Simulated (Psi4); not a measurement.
**NSF3 (thiazyl trifluoride) at BHLYP/def2-SVPD**

What is the vertical singlet–triplet gap of NSF3 (thiazyl trifluoride) at BHLYP/def2-SVPD? 

The calculation is run with Psi4 1.11.

3 further runs of the same task are left out: 3 that didn't finish.

### 1 The structure to begin with

The species is NSF3 (5 atoms), meant as a singlet with charge 0. SMILES: `N#S(F)(F)F`. The coordinates come from a PBE0-D4/def2-TZVP relaxation.

Bond lengths: N1–S2 1.409 Å, S2–F3 1.555 Å, S2–F4 1.555 Å, S2–F5 1.555 Å. Angles: N1–S2–F3 122.6°, N1–S2–F4 122.6°, N1–S2–F5 122.6°, F3–S2–F4 93.7°, F3–S2–F5 93.7°, F4–S2–F5 93.7°.

### 2 The energy at BHLYP/def2-SVPD

The input, f3ns.xyz:

```xyz
5
F3NS
N     -0.349630    -0.004150     1.591380
S     -0.047340    -0.000560     0.215490
F      1.023370    -0.939300    -0.408980
F     -1.108620    -0.317610    -0.875740
F      0.482210     1.261610    -0.522150
```

The input, f3ns.py:

```python
import psi4

psi4.set_memory('2200 MB')
psi4.set_num_threads(1)
psi4.core.set_output_file('output.dat', False)

with open('f3ns.xyz') as f:
    atoms = ''.join(f.readlines()[2:])
m = psi4.geometry('0 1\n' + atoms + 'symmetry c1')

psi4.set_options({
    'puream': True,
    'e_convergence': 1e-09,
    'd_convergence': 1e-08,
    'scf_type': 'pk',
    'dft_radial_points': 99,
    'dft_spherical_points': 590,
})

e, wfn = psi4.energy('bhhlyp/def2-SVPD', molecule=m, return_wfn=True)
psi4.oeprop(wfn, 'MULLIKEN_CHARGES', 'LOWDIN_CHARGES', 'WIBERG_LOWDIN_INDICES', title='BHHLYP')
print(f'bhhlyp/def2-SVPD energy: {e:.10f} Eh')
for k, v in sorted(psi4.core.scalar_variables().items()):
    print(f'{k:45s} {v:18.10f}')
```

Run with:

```
$ python f3ns.py
```

output.dat:

```text
=> Loading Basis Set <=

    Name: DEF2-SVPD
    Role: ORBITAL
    Keyword: BASIS

         ---------------------------------------------------------
                                   SCF
                              RKS Reference
                        1 Threads,   2098 MiB Core
         ---------------------------------------------------------

  ==> Geometry <==

    Molecular point group: c1
    Full point group: C1

    Geometry (in Angstrom), charge = 0, multiplicity = 1:

       Center              X                  Y                   Z               Mass
    ------------   -----------------  -----------------  -----------------  -----------------
         N           -0.360624946163    -0.004278924271     1.641431019177    14.003074004430
         S           -0.058334946163    -0.000688924271     0.265541019177    31.972071174400
         F            1.012375053837    -0.939428924271    -0.358928980823    18.998403162730
         F           -1.119614946163    -0.317738924271    -0.825688980823    18.998403162730
         F            0.471215053837     1.261481075729    -0.472098980823    18.998403162730

  Running in c1 symmetry.

  Rotational constants: A =      0.17230  B =      0.15458  C =      0.15458 [cm^-1]
  Rotational constants: A =   5165.56472  B =   4634.31729  C =   4634.28074 [MHz]
  Nuclear repulsion =  284.226728899419811

  Charge       = 0
  Multiplicity = 1
  Electrons    = 50
  Nalpha       = 25
  Nbeta        = 25

  ==> Algorithm <==

  SCF Algorithm Type is PK.
  DIIS enabled.
  MOM disabled.
  Fractional occupation disabled.
  Guess Type is SAD.
  Energy threshold   = 1.00e-09
  Density threshold  = 1.00e-08
  Integral threshold = 1.00e-12

  ==> Primary Basis <==

  Basis Set: DEF2-SVPD
    Blend: DEF2-SVPD
    Number of shells: 46
    Number of basis functions: 116
    Number of Cartesian functions: 126
    Spherical Harmonics?: true
    Max angular momentum: 2

  ==> DFT Potential <==

   => LibXC <=

    Version 7.1.2

   => Composite Functional: BHANDHLYP <=

    BHandHLYP Hyb-GGA Exchange-Correlation Functional

    Defined through Gaussian implementation.

    Deriv               =              1
    GGA                 =           TRUE
    Meta                =          FALSE

    Exchange Hybrid     =           TRUE
    MP2 Hybrid          =          FALSE

   => Exchange Functionals <=

    0.5000         Becke 88

   => Exact (HF) Exchange <=

    0.5000               HF

   => Correlation Functionals <=

    1.0000   Lee, Yang & Parr

   => LibXC Density Thresholds  <==

    XC_HYB_GGA_XC_BHANDHLYP:  1.00E-15

   => Molecular Quadrature <=

    Radial Scheme          =       TREUTLER
    Pruning Scheme         =           NONE
    Nuclear Scheme         =       TREUTLER

    Blocking Scheme        =         OCTREE
    BS radius alpha        =              1
    Pruning alpha          =              1
    Radial Points          =             99
    Spherical Points       =            590
    Total Points           =         283179
    Total Blocks           =           2125
    Max Points             =            256
    Max Functions          =            114
    Weights Tolerance      =       1.00E-15

  ==> Integral Setup <==

  Using in-core PK algorithm.
   Calculation information:
      Number of atoms:                   5
      Number of AO shells:              46
      Number of primitives:             80
      Number of atomic orbitals:       126
      Number of basis functions:       116

      Integral cutoff                 1.00e-12
      Number of threads:                 1

  Performing in-core PK
  Using 46056582 doubles for integral storage.
  We computed 567637 shell quartets total.
  Whereas there are 584821 unique shell quartets.

  ==> DiskJK: Disk-Based J/K Matrices <==

    J tasked:                  Yes
    K tasked:                  Yes
    wK tasked:                  No
    Memory [MiB]:             1381
    Schwarz Cutoff:          1E-12

  Cached 20.0% of DFT collocation blocks in 0.163 [GiB].

  Minimum eigenvalue in the overlap matrix is 1.0906031272E-03.
  Reciprocal condition number of the overlap matrix is 1.4852322340E-04.
    Using symmetric orthogonalization.

  ==> Pre-Iterations <==

  SCF Guess: Superposition of Atomic Densities via on-the-fly atomic UHF (no occupation information).

   -------------------------
    Irrep   Nso     Nmo
   -------------------------
     A        116     116
   -------------------------
    Total     116     116
   -------------------------

  ==> Iterations <==

                        Total Energy        Delta E     RMS |[F,P]|

   @RKS iter SAD:  -752.12433905578632   -7.52124e+02   0.00000e+00
   @RKS iter   1:  -751.47889449216791    6.45445e-01   7.30909e-03 ADIIS/DIIS
   @RKS iter   2:  -750.98974577645299    4.89149e-01   1.11746e-02 ADIIS/DIIS
   @RKS iter   3:  -751.75993114915195   -7.70185e-01   1.73666e-03 ADIIS/DIIS
   @RKS iter   4:  -751.77359532007461   -1.36642e-02   5.28005e-04 ADIIS/DIIS
   @RKS iter   5:  -751.77488982469367   -1.29450e-03   5.59415e-05 DIIS
   @RKS iter   6:  -751.77491192766956   -2.21030e-05   1.94803e-05 DIIS
   @RKS iter   7:  -751.77491493326602   -3.00560e-06   2.34560e-06 DIIS
   @RKS iter   8:  -751.77491504554530   -1.12279e-07   5.49756e-07 DIIS
   @RKS iter   9:  -751.77491505046771   -4.92241e-09   1.09485e-07 DIIS
   @RKS iter  10:  -751.77491505065746   -1.89743e-10   3.16490e-08 DIIS
   @RKS iter  11:  -751.77491505066473   -7.27596e-12   3.36104e-09 DIIS
  Energy and wave function converged.

  ==> Post-Iterations <==

   Electrons on quadrature grid:
      Ntotal   =   50.0000012128 ; deviation = 1.213e-06

    Orbital Energies [Eh]
    ---------------------

    Doubly Occupied:

       1A    -90.393325     2A    -25.423217     3A    -25.423158
       4A    -25.423155     5A    -14.853570     6A     -8.655058
       7A     -6.518709     8A     -6.518709     9A     -6.517130
      10A     -1.537500    11A     -1.442925    12A     -1.442923
      13A     -1.112817    14A     -0.861587    15A     -0.755587
      16A     -0.755587    17A     -0.676203    18A     -0.655134
      19A     -0.655132    20A     -0.603936    21A     -0.603935
      22A     -0.591204    23A     -0.485541    24A     -0.412838
      25A     -0.412837

    Virtual:

      26A     -0.018112    27A      0.057013    28A      0.057013
      29A      0.062205    30A      0.068816    31A      0.072320
      32A      0.072321    33A      0.157646    34A      0.157647
      35A      0.166805    36A      0.171024    37A      0.171025
      38A      0.185559    39A      0.256055    40A      0.257499
      41A      0.259344    42A      0.259344    43A      0.290458
      44A      0.290461    45A      0.325025    46A      0.340863
      47A      0.340864    48A      0.356451    49A      0.394716
      50A      0.437412    51A      0.446129    52A      0.446132
      53A      0.481071    54A      0.481074    55A      0.585651
      56A      0.585654    57A      0.628479    58A      0.644849
      59A      0.644850    60A      0.655353    61A      0.683064
      62A      0.683065    63A      0.709320    64A      0.759821
      65A      0.759824    66A      0.794227    67A      0.794229
      68A      0.863959    69A      0.863961    70A      0.873695
      71A      0.880838    72A      1.021842    73A      1.021844
      74A      1.022163    75A      1.072127    76A      1.072129
      77A      1.137752    78A      1.192331    79A      1.192332
      80A      1.239424    81A      1.320553    82A      1.320555
      83A      1.387286    84A      1.435567    85A      1.592719
      86A      1.592721    87A      1.669290    88A      1.727139
      89A      1.730105    90A      1.730111    91A      1.965822
      92A      1.965825    93A      1.991263    94A      2.224541
      95A      2.224546    96A      2.469024    97A      2.495600
      98A      2.495600    99A      2.613076   100A      2.613078
     101A      3.200652   102A      3.338629   103A      3.352692
     104A      3.352696   105A      3.378053   106A      3.383723
     107A      3.394184   108A      3.394185   109A      3.402546
     110A      3.402546   111A      3.499749   112A      3.499755
     113A      3.503222   114A      3.642486   115A      3.766168
     116A      3.766169

    Final Occupation by Irrep:
              A
    DOCC [    25 ]
    NA   [    25 ]
    NB   [    25 ]

  @RKS Final Energy:  -751.77491505066473

   => Energetics <=

    Nuclear Repulsion Energy =            284.2267288994198111
    One-Electron Energy =               -1602.8873460214142597
    Two-Electron Energy =                 599.8518940235569517
    DFT Exchange-Correlation Energy =     -32.9661919522272839
    Empirical Dispersion Energy =           0.0000000000000000
    VV10 Nonlocal Energy =                  0.0000000000000000
    Total Energy =                       -751.7749150506647311

Computation Completed

Properties will be evaluated at   0.000000,   0.000000,   0.000000 [a0]

Properties computed using the SCF density matrix

 Multipole Moments:

 ------------------------------------------------------------------------------------
     Multipole            Electronic (a.u.)      Nuclear  (a.u.)        Total (a.u.)
 ------------------------------------------------------------------------------------

 L = 1.  Multiply by 2.5417464519 to convert [e a0] to [Debye]
 Dipole X            :          0.5094939           -0.3438495            0.1656444
 Dipole Y            :          0.0060532           -0.0040747            0.0019786
 Dipole Z            :         -2.3190029            1.5651108           -0.7538921
 Magnitude           :                                                    0.7718777

 ------------------------------------------------------------------------------------

	total time  =         28 seconds =       0.47 minutes

Properties will be evaluated at   0.000000,   0.000000,   0.000000 [a0]

Properties computed using the BHHLYP density matrix

  Mulliken Charges: (a.u.)
   Center  Symbol    Alpha    Beta     Spin     Total
       1     N     3.66069  3.66069  0.00000 -0.32139
       2     S     7.11623  7.11623  0.00000  1.76755
       3     F     4.74103  4.74103  0.00000 -0.48206
       4     F     4.74102  4.74102  0.00000 -0.48205
       5     F     4.74103  4.74103  0.00000 -0.48205

   Total alpha = 25.00000, Total beta = 25.00000, Total charge = -0.00000

  Lowdin Charges: (a.u.)
   Center  Symbol    Alpha    Beta     Spin     Total
       1     N     3.63601  3.63601  0.00000 -0.27203
       2     S     7.37022  7.37022  0.00000  1.25956
       3     F     4.66459  4.66459  0.00000 -0.32918
       4     F     4.66459  4.66459  0.00000 -0.32918
       5     F     4.66459  4.66459  0.00000 -0.32918

  Total alpha = 25.00000, Total beta = 25.00000, Total charge = -0.00000

  Wiberg Bond Indices using Orthogonal Lowdin Orbitals:

  Irrep: 1 Size: 5 x 5

                 1                   2                   3                   4                   5

    1     0.00000000000000     2.85258942884943     0.29341078105953     0.29341426560866     0.29340825909711
    2     2.85258942884943     0.00000000000000     1.40298623262819     1.40298376336195     1.40299026305886
    3     0.29341078105953     1.40298623262819     0.00000000000000     0.30864008276418     0.30865090294501
    4     0.29341426560866     1.40298376336195     0.30864008276418     0.00000000000000     0.30864819004789
    5     0.29340825909711     1.40299026305886     0.30865090294501     0.30864819004789     0.00000000000000

  Atomic Valences:

 #  #
 Irrep: 1
      1:    3.732822734614726
      2:    7.061549687898428
      3:    2.313687999396899
      4:    2.313686301782681
      5:    2.313697615148864
```

The script printed:

```text
bhhlyp/def2-SVPD energy: -751.7749150507 Eh
CURRENT ENERGY                                   -751.7749150507
CURRENT REFERENCE ENERGY                         -751.7749150507
DD SOLVATION ENERGY                                 0.0000000000
DFT FUNCTIONAL TOTAL ENERGY                      -751.7749150507
DFT TOTAL ENERGY                                 -751.7749150507
DFT VV10 ENERGY                                     0.0000000000
DFT XC ENERGY                                     -32.9661919522
GRID ELECTRONS ALPHA                               25.0000006064
GRID ELECTRONS BETA                                25.0000006064
GRID ELECTRONS TOTAL                               50.0000012128
NUCLEAR REPULSION ENERGY                          284.2267288994
ONE-ELECTRON ENERGY                             -1602.8873460214
PCM POLARIZATION ENERGY                             0.0000000000
PE ENERGY                                           0.0000000000
SCF ITERATION ENERGY                             -751.7749150507
SCF ITERATIONS                                     11.0000000000
SCF TOTAL ENERGY                                 -751.7749150507
TWO-ELECTRON ENERGY                               599.8518940236
XC GRID RADIAL POINTS                              99.0000000000
XC GRID SPHERICAL POINTS                          590.0000000000
XC GRID TOTAL POINTS                           283179.0000000000
```

Run time: 31 s. Hardware: 1 thread of Intel Xeon Platinum 8259CL at 2.50GHz (Skylake/Cascade Lake), shared host; peak memory 0.73 GiB.

[end of part 1 of 2]
